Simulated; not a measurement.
Input file for the program: R-B3LYP/def2-TZVPPD on C2H3N (SMILES CC#N). Files ending in .json are basis or fitting sets from the Basis Set Exchange.

Input:
```yaml
crystal:
  periodic: [false, false, false]
  atoms:
    - {symbol: C, position_ang: [1.05543887, -0.33383603, 3.80619612]}
    - {symbol: C, position_ang: [0.14399807, 0.72646476, 3.40956321]}
    - {symbol: N, position_ang: [-0.57502539, 1.56194579, 3.08293089]}
    - {symbol: H, position_ang: [1.40317978, -0.85830287, 2.91685964]}
    - {symbol: H, position_ang: [1.91330185, 0.08669989, 4.33154478]}
    - {symbol: H, position_ang: [0.54817705, -1.03749300, 4.46670654]}
basis:
  gaussian:
    orbitals: def2-TZVPPD.json
hamiltonian:
  xc: {name: B3LYP}
scf: {lower_state_search: off}
```

The head of its log:

```
WARN dft: RAYON_NUM_THREADS=2 ignored (pool sized by the plan → 2); use --threads N
Functional definition: B3LYP
these checks for a lower state are left out or cut short: stability, starts, cluster_reference, orbital_swaps, neighbouring_geometries, increment
integrals: 0.04 GiB planned
704 factors; their error is unknown
mean field: 0.54 GiB planned
mean field evaluation 1: about -3607.7269 eV, gradient 5.5e1 eV
mean field evaluation 2: about -3602.9251 eV, gradient 7.0e1 eV
```

### Question
Predict the final total energy.

### Answer
-132.8116 hartree.
